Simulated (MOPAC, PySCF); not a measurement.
C4H6, SMILES `C1[C@H]2[C@@H]1C2`, neutral singlet in the gas phase. 

Cartesian coordinates (Å):
SMILES: C1[C@H]2[C@@H]1C2
```xyz
10

C      0.7999    -1.4770     1.8446
C      0.3434    -1.5973     0.4264
C     -0.2462    -0.2337     0.2626
C      1.1160    -0.4035     0.8538
H      1.6194    -2.1175     2.1523
H      0.0649    -1.2806     2.6245
H      0.5861    -2.3375    -0.3158
H     -0.2975     0.1608    -0.7465
H     -1.0710     0.0695     0.9067
H      2.0689    -0.0462     0.5045
```
Charge 0, spin multiplicity 1.

All levels are single points at this geometry (B3LYP-D3(BJ)/def2-TZVP); Pople sets use spherical d functions. Orbital energies aren't observables, and empty levels follow the basis.

AM1 in MOPAC gives dipole (D) = 0.56.

Problem. Estimate the dipole (D) from each of these levels: TPSSh-D3(BJ)/def2-TZVP in PySCF; B3LYP/3-21G in PySCF; B3LYP/6-311+G** in PySCF; PM3 in MOPAC; PM6 in MOPAC.

Solution. 
```tsv
level	dipole (D)
TPSSh-D3(BJ)/def2-TZVP in PySCF	0.71
B3LYP/3-21G in PySCF	0.87
B3LYP/6-311+G** in PySCF	0.72
PM3 in MOPAC	0.59
PM6 in MOPAC	0.57
```
